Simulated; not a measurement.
Species: nitrogen atom, N (charge 0, quartet).

Basis-set convergence of Hartree-Fock and MP2 correlation energies (hartree) with the program. Cores are frozen in the correlated levels unless marked. UHF or UKS for open shells. Spin-orbit coupling is left out. No relativistic terms.

```tsv
basis	functions	E(HF)	E(corr, MP2)
def2-SVPD	20	-54.33726	-0.07448
def2-TZVPPD	37	-54.40277	-0.09526
def2-QZVPPD	63	-54.40443	-0.10340
```

Extrapolating the two largest sets (X = 3 and 4) as X^-3: E(corr) = (64·(-0.10340) - 27·(-0.09526))/37 = -0.1093 Eh, an estimate of the basis-set limit. The largest set recovers 94.6 % of it, the smallest 68.1 %.
